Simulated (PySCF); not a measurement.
PySCF job for Si(Cl)4 anion (Cl₄Si), SMILES Cl[Si](Cl)(Cl)Cl (connectivity only; charge and spin as stated), charge -1, multiplicity 2, r2SCAN/def2-SVPD. The structure is a stationary point at PBE0-D3(BJ)/def2-SVPD. The spin state was assumed, not searched. The isomer is the one that the SMILES or the coordinates give; other isomers of the formula were not compared.

```python
import numpy as np
from pyscf import gto, scf, dft, lo
from pyscf.data import radii
from pyscf.prop.polarizability import uks as pol

mol = gto.M(
    atom='''
    Cl   -1.67127517    0.00000000    0.97902702
    Si    0.00000000    0.00000000   -0.35368291
    Cl    1.67127518    0.00000000    0.97902702
    Cl   -0.00000000   -2.22201438   -0.83339288
    Cl   -0.00000000    2.22201438   -0.83339288
    ''',
    basis='def2-SVPD',
    charge=-1,
    spin=1,
    max_memory=1600,
    verbose=4,
)
mf = dft.UKS(mol, xc='r2scan').density_fit(auxbasis='def2-universal-jkfit')
mf.grids.level = 4
mf.conv_tol = 1e-10
mf.max_cycle = 100
mf.kernel()
fine, coarse = mf.grids, dft.Grids(mol).set(level=1).build(with_non0tab=True)
for _ in range(3):  # follow internal instabilities
    mf.grids = coarse
    mo, _, stable, _ = mf.stability(return_status=True, nroots=4)
    mf.grids = fine
    if stable:
        break
    mf.kernel(mf.make_rdm1(mo, mf.mo_occ))
mf.analyze()

# [left out here: the lines that compute and print the populations, bond orders and multipoles]
```

Log of the run:

```
[...]
spin_pop of  0 Cl 3px       0.00211
spin_pop of  0 Cl 3py      -0.00057
spin_pop of  0 Cl 3pz       0.02192
spin_pop of  0 Cl 4px       0.00001
spin_pop of  0 Cl 4py      -0.00005
spin_pop of  0 Cl 4pz       0.00053
spin_pop of  0 Cl 5px      -0.00000
spin_pop of  0 Cl 5py      -0.00001
spin_pop of  0 Cl 5pz      -0.00003
spin_pop of  0 Cl 3dxy     -0.00001
spin_pop of  0 Cl 3dyz     -0.00001
spin_pop of  0 Cl 3dz^2     0.00015
spin_pop of  0 Cl 3dxz     -0.00010
spin_pop of  0 Cl 3dx2-y2    0.00006
spin_pop of  0 Cl 4dxy     -0.00002
spin_pop of  0 Cl 4dyz     -0.00002
spin_pop of  0 Cl 4dz^2    -0.00003
spin_pop of  0 Cl 4dxz      0.00009
spin_pop of  0 Cl 4dx2-y2    0.00009
spin_pop of  1 Si 1s        0.00000
spin_pop of  1 Si 2s        0.00000
spin_pop of  1 Si 3s        0.34487
spin_pop of  1 Si 4s        0.00389
spin_pop of  1 Si 5s        0.00009
spin_pop of  1 Si 2px      -0.00001
spin_pop of  1 Si 2py      -0.00001
spin_pop of  1 Si 2pz      -0.00001
spin_pop of  1 Si 3px       0.01931
spin_pop of  1 Si 3py      -0.01460
spin_pop of  1 Si 3pz       0.26542
spin_pop of  1 Si 4px       0.00041
spin_pop of  1 Si 4py       0.00050
spin_pop of  1 Si 4pz       0.00043
spin_pop of  1 Si 3dxy     -0.00025
spin_pop of  1 Si 3dyz     -0.00053
spin_pop of  1 Si 3dz^2     0.00281
spin_pop of  1 Si 3dxz     -0.00087
spin_pop of  1 Si 3dx2-y2    0.00113
spin_pop of  1 Si 4dxy      0.00004
spin_pop of  1 Si 4dyz      0.00016
spin_pop of  1 Si 4dz^2    -0.00027
spin_pop of  1 Si 4dxz     -0.00014
spin_pop of  1 Si 4dx2-y2    0.00016
spin_pop of  2 Cl 1s        0.00000
spin_pop of  2 Cl 2s       -0.00000
spin_pop of  2 Cl 3s        0.00031
spin_pop of  2 Cl 4s        0.00076
spin_pop of  2 Cl 5s        0.00034
spin_pop of  2 Cl 2px       0.00000
spin_pop of  2 Cl 2py      -0.00000
spin_pop of  2 Cl 2pz       0.00000
spin_pop of  2 Cl 3px       0.00211
spin_pop of  2 Cl 3py      -0.00057
spin_pop of  2 Cl 3pz       0.02192
spin_pop of  2 Cl 4px       0.00001
spin_pop of  2 Cl 4py      -0.00005
spin_pop of  2 Cl 4pz       0.00053
spin_pop of  2 Cl 5px      -0.00000
spin_pop of  2 Cl 5py      -0.00001
spin_pop of  2 Cl 5pz      -0.00003
spin_pop of  2 Cl 3dxy     -0.00001
spin_pop of  2 Cl 3dyz     -0.00001
spin_pop of  2 Cl 3dz^2     0.00015
spin_pop of  2 Cl 3dxz     -0.00010
spin_pop of  2 Cl 3dx2-y2    0.00006
spin_pop of  2 Cl 4dxy     -0.00002
spin_pop of  2 Cl 4dyz     -0.00002
spin_pop of  2 Cl 4dz^2    -0.00003
spin_pop of  2 Cl 4dxz      0.00009
spin_pop of  2 Cl 4dx2-y2    0.00009
spin_pop of  3 Cl 1s        0.00000
spin_pop of  3 Cl 2s       -0.00000
spin_pop of  3 Cl 3s        0.00974
spin_pop of  3 Cl 4s        0.00029
spin_pop of  3 Cl 5s        0.00181
spin_pop of  3 Cl 2px      -0.00000
spin_pop of  3 Cl 2py       0.00001
spin_pop of  3 Cl 2pz       0.00000
spin_pop of  3 Cl 3px      -0.00254
spin_pop of  3 Cl 3py       0.14916
spin_pop of  3 Cl 3pz       0.00263
spin_pop of  3 Cl 4px      -0.00020
spin_pop of  3 Cl 4py       0.00137
spin_pop of  3 Cl 4pz      -0.00026
spin_pop of  3 Cl 5px      -0.00001
spin_pop of  3 Cl 5py       0.00013
spin_pop of  3 Cl 5pz       0.00002
spin_pop of  3 Cl 3dxy      0.00005
spin_pop of  3 Cl 3dyz      0.00048
spin_pop of  3 Cl 3dz^2     0.00005
spin_pop of  3 Cl 3dxz     -0.00000
spin_pop of  3 Cl 3dx2-y2    0.00027
spin_pop of  3 Cl 4dxy     -0.00003
spin_pop of  3 Cl 4dyz      0.00007
spin_pop of  3 Cl 4dz^2    -0.00002
spin_pop of  3 Cl 4dxz      0.00000
spin_pop of  3 Cl 4dx2-y2    0.00022
spin_pop of  4 Cl 1s        0.00000
spin_pop of  4 Cl 2s       -0.00000
spin_pop of  4 Cl 3s        0.00974
spin_pop of  4 Cl 4s        0.00029
spin_pop of  4 Cl 5s        0.00181
spin_pop of  4 Cl 2px      -0.00000
spin_pop of  4 Cl 2py       0.00001
spin_pop of  4 Cl 2pz       0.00000
spin_pop of  4 Cl 3px      -0.00254
spin_pop of  4 Cl 3py       0.14916
spin_pop of  4 Cl 3pz       0.00263
spin_pop of  4 Cl 4px      -0.00020
spin_pop of  4 Cl 4py       0.00137
spin_pop of  4 Cl 4pz      -0.00026
spin_pop of  4 Cl 5px      -0.00001
spin_pop of  4 Cl 5py       0.00013
spin_pop of  4 Cl 5pz       0.00002
spin_pop of  4 Cl 3dxy      0.00005
spin_pop of  4 Cl 3dyz      0.00048
spin_pop of  4 Cl 3dz^2     0.00005
spin_pop of  4 Cl 3dxz     -0.00000
spin_pop of  4 Cl 3dx2-y2    0.00027
spin_pop of  4 Cl 4dxy     -0.00003
spin_pop of  4 Cl 4dyz      0.00007
spin_pop of  4 Cl 4dz^2    -0.00002
spin_pop of  4 Cl 4dxz      0.00000
spin_pop of  4 Cl 4dx2-y2    0.00022
 ** Mulliken Spin Density (per atom)  **
spin density of  0 Cl =      0.02553
spin density of  1 Si =      0.62252
spin density of  2 Cl =      0.02553
spin density of  3 Cl =      0.16321
spin density of  4 Cl =      0.16321
 ** Mulliken pop alpha/beta on meta-lowdin orthogonal AOs **
 ** Mulliken pop       alpha | beta **
pop of  0 Cl 1s        1.00000 | 1.00000
pop of  0 Cl 2s        0.99994 | 0.99994
pop of  0 Cl 3s        0.94074 | 0.94043
pop of  0 Cl 4s        0.00180 | 0.00104
pop of  0 Cl 5s        0.00063 | 0.00029
pop of  0 Cl 2px       0.99997 | 0.99997
pop of  0 Cl 2py       0.99997 | 0.99997
pop of  0 Cl 2pz       0.99997 | 0.99997
pop of  0 Cl 3px       0.85918 | 0.85706
pop of  0 Cl 3py       0.97511 | 0.97568
pop of  0 Cl 3pz       0.90424 | 0.88232
pop of  0 Cl 4px       0.00071 | 0.00070
pop of  0 Cl 4py       0.00106 | 0.00111
pop of  0 Cl 4pz       0.00124 | 0.00071
pop of  0 Cl 5px       0.00025 | 0.00026
pop of  0 Cl 5py       0.00026 | 0.00026
pop of  0 Cl 5pz       0.00033 | 0.00036
pop of  0 Cl 3dxy      0.00082 | 0.00083
pop of  0 Cl 3dyz      0.00065 | 0.00066
pop of  0 Cl 3dz^2     0.00118 | 0.00103
pop of  0 Cl 3dxz      0.00320 | 0.00330
pop of  0 Cl 3dx2-y2    0.00187 | 0.00181
pop of  0 Cl 4dxy      0.00027 | 0.00030
pop of  0 Cl 4dyz      0.00028 | 0.00030
pop of  0 Cl 4dz^2     0.00026 | 0.00029
pop of  0 Cl 4dxz      0.00049 | 0.00040
pop of  0 Cl 4dx2-y2    0.00039 | 0.00030
pop of  1 Si 1s        1.00000 | 1.00000
pop of  1 Si 2s        0.99993 | 0.99993
pop of  1 Si 3s        0.82257 | 0.47770
pop of  1 Si 4s        0.00751 | 0.00362
pop of  1 Si 5s        0.00039 | 0.00031
pop of  1 Si 2px       0.99993 | 0.99995
pop of  1 Si 2py       0.99994 | 0.99995
pop of  1 Si 2pz       0.99994 | 0.99996
pop of  1 Si 3px       0.28548 | 0.26617
pop of  1 Si 3py       0.31395 | 0.32855
pop of  1 Si 3pz       0.50487 | 0.23944
pop of  1 Si 4px       0.00510 | 0.00469
pop of  1 Si 4py       0.00396 | 0.00346
pop of  1 Si 4pz       0.00362 | 0.00319
pop of  1 Si 3dxy      0.00489 | 0.00514
pop of  1 Si 3dyz      0.00477 | 0.00530
pop of  1 Si 3dz^2     0.00828 | 0.00547
pop of  1 Si 3dxz      0.00574 | 0.00662
pop of  1 Si 3dx2-y2    0.00798 | 0.00685
pop of  1 Si 4dxy      0.00068 | 0.00064
pop of  1 Si 4dyz      0.00060 | 0.00044
pop of  1 Si 4dz^2     0.00039 | 0.00066
pop of  1 Si 4dxz      0.00096 | 0.00110
pop of  1 Si 4dx2-y2    0.00208 | 0.00192
pop of  2 Cl 1s        1.00000 | 1.00000
pop of  2 Cl 2s        0.99994 | 0.99994
pop of  2 Cl 3s        0.94074 | 0.94043
pop of  2 Cl 4s        0.00180 | 0.00104
pop of  2 Cl 5s        0.00063 | 0.00029
pop of  2 Cl 2px       0.99997 | 0.99997
pop of  2 Cl 2py       0.99997 | 0.99997
pop of  2 Cl 2pz       0.99997 | 0.99997
pop of  2 Cl 3px       0.85918 | 0.85706
pop of  2 Cl 3py       0.97511 | 0.97568
pop of  2 Cl 3pz       0.90424 | 0.88232
pop of  2 Cl 4px       0.00071 | 0.00070
pop of  2 Cl 4py       0.00106 | 0.00111
pop of  2 Cl 4pz       0.00124 | 0.00071
pop of  2 Cl 5px       0.00025 | 0.00026
pop of  2 Cl 5py       0.00026 | 0.00026
pop of  2 Cl 5pz       0.00033 | 0.00036
pop of  2 Cl 3dxy      0.00082 | 0.00083
pop of  2 Cl 3dyz      0.00065 | 0.00066
pop of  2 Cl 3dz^2     0.00118 | 0.00103
pop of  2 Cl 3dxz      0.00320 | 0.00330
pop of  2 Cl 3dx2-y2    0.00187 | 0.00181
pop of  2 Cl 4dxy      0.00027 | 0.00030
pop of  2 Cl 4dyz      0.00028 | 0.00030
pop of  2 Cl 4dz^2     0.00026 | 0.00029
pop of  2 Cl 4dxz      0.00049 | 0.00040
pop of  2 Cl 4dx2-y2    0.00039 | 0.00030
pop of  3 Cl 1s        1.00000 | 1.00000
pop of  3 Cl 2s        0.99994 | 0.99994
pop of  3 Cl 3s        0.96253 | 0.95279
pop of  3 Cl 4s        0.00143 | 0.00114
pop of  3 Cl 5s        0.00223 | 0.00042
pop of  3 Cl 2px       0.99997 | 0.99997
pop of  3 Cl 2py       0.99997 | 0.99996
pop of  3 Cl 2pz       0.99997 | 0.99997
pop of  3 Cl 3px       0.97366 | 0.97620
pop of  3 Cl 3py       0.89126 | 0.74211
pop of  3 Cl 3pz       0.96941 | 0.96679
pop of  3 Cl 4px       0.00137 | 0.00157
pop of  3 Cl 4py       0.00171 | 0.00035
pop of  3 Cl 4pz       0.00130 | 0.00156
pop of  3 Cl 5px       0.00018 | 0.00019
pop of  3 Cl 5py       0.00058 | 0.00045
pop of  3 Cl 5pz       0.00013 | 0.00012
pop of  3 Cl 3dxy      0.00078 | 0.00073
pop of  3 Cl 3dyz      0.00145 | 0.00097
pop of  3 Cl 3dz^2     0.00086 | 0.00081
pop of  3 Cl 3dxz      0.00017 | 0.00017
pop of  3 Cl 3dx2-y2    0.00269 | 0.00243
pop of  3 Cl 4dxy      0.00041 | 0.00044
pop of  3 Cl 4dyz      0.00050 | 0.00043
pop of  3 Cl 4dz^2     0.00018 | 0.00020
pop of  3 Cl 4dxz      0.00011 | 0.00011
pop of  3 Cl 4dx2-y2    0.00061 | 0.00039
pop of  4 Cl 1s        1.00000 | 1.00000
pop of  4 Cl 2s        0.99994 | 0.99994
pop of  4 Cl 3s        0.96253 | 0.95279
pop of  4 Cl 4s        0.00143 | 0.00114
pop of  4 Cl 5s        0.00223 | 0.00042
pop of  4 Cl 2px       0.99997 | 0.99997
pop of  4 Cl 2py       0.99997 | 0.99996
pop of  4 Cl 2pz       0.99997 | 0.99997
pop of  4 Cl 3px       0.97366 | 0.97620
pop of  4 Cl 3py       0.89126 | 0.74211
pop of  4 Cl 3pz       0.96941 | 0.96679
pop of  4 Cl 4px       0.00137 | 0.00157
pop of  4 Cl 4py       0.00171 | 0.00035
pop of  4 Cl 4pz       0.00130 | 0.00156
pop of  4 Cl 5px       0.00018 | 0.00019
pop of  4 Cl 5py       0.00058 | 0.00045
pop of  4 Cl 5pz       0.00013 | 0.00012
pop of  4 Cl 3dxy      0.00078 | 0.00073
pop of  4 Cl 3dyz      0.00145 | 0.00097
pop of  4 Cl 3dz^2     0.00086 | 0.00081
pop of  4 Cl 3dxz      0.00017 | 0.00017
pop of  4 Cl 3dx2-y2    0.00269 | 0.00243
pop of  4 Cl 4dxy      0.00041 | 0.00044
pop of  4 Cl 4dyz      0.00050 | 0.00043
pop of  4 Cl 4dz^2     0.00018 | 0.00020
pop of  4 Cl 4dxz      0.00011 | 0.00011
pop of  4 Cl 4dx2-y2    0.00061 | 0.00039
In total            42.00000 | 41.00000
 [note: PySCF takes these on meta-Lowdin orbitals]
 ** Mulliken atomic charges   ( Nelec_alpha | Nelec_beta ) **
charge of  0Cl =     -0.36407  (     8.69480      8.66927 )
charge of  1Si =      0.65537  (     6.98357      6.36105 )
charge of  2Cl =     -0.36407  (     8.69480      8.66927 )
charge of  3Cl =     -0.46361  (     8.81341      8.65020 )
charge of  4Cl =     -0.46361  (     8.81341      8.65020 )

WARN: System has nonzero charge -1; the dipole moment is origin-dependent.
Location of origin: [0. 0. 0.]

Dipole moment(X, Y, Z, Debye): -0.00000,  0.00000,  0.63394
Mulliken charges [-0.5869  1.4861 -0.5869 -0.6561 -0.6561] spin [0.0112 0.7642 0.0112 0.1068 0.1068]
lowdin charges [-0.1788 -0.042  -0.1788 -0.3002 -0.3002] spin [0.0557 0.4303 0.0557 0.2292 0.2292]
meta_lowdin charges [-0.3641  0.6554 -0.3641 -0.4636 -0.4636] spin [0.0255 0.6225 0.0255 0.1632 0.1632]
bond order Cl1-Si2: Mayer 0.721, Wiberg (Lowdin) 1.554
bond order Cl1-Cl3: Mayer 0.028, Wiberg (Lowdin) 0.260
bond order Si2-Cl3: Mayer 0.721, Wiberg (Lowdin) 1.554
bond order Cl1-Cl4: Mayer 0.030, Wiberg (Lowdin) 0.289
bond order Si2-Cl4: Mayer 0.494, Wiberg (Lowdin) 1.438
bond order Cl3-Cl4: Mayer 0.030, Wiberg (Lowdin) 0.289
bond order Cl1-Cl5: Mayer 0.030, Wiberg (Lowdin) 0.289
bond order Si2-Cl5: Mayer 0.494, Wiberg (Lowdin) 1.438
bond order Cl3-Cl5: Mayer 0.030, Wiberg (Lowdin) 0.289
bond order Cl4-Cl5: Mayer 0.026, Wiberg (Lowdin) 0.111
dipole / D [-0.      0.      0.6339] traceless quadrupole (Buckingham) / D A [[  5.6266  -0.      -0.    ]
 [ -0.     -13.2601  -0.    ]
 [ -0.      -0.       7.6335]]
ESP charges [-0.2283  0.26   -0.2283 -0.4017 -0.4017]
Isotropic polarizability 104.095964602
Polarizability anisotropy 34.8678936984
```

The run converged.

Cost: about 6 core-minutes (a rough figure).
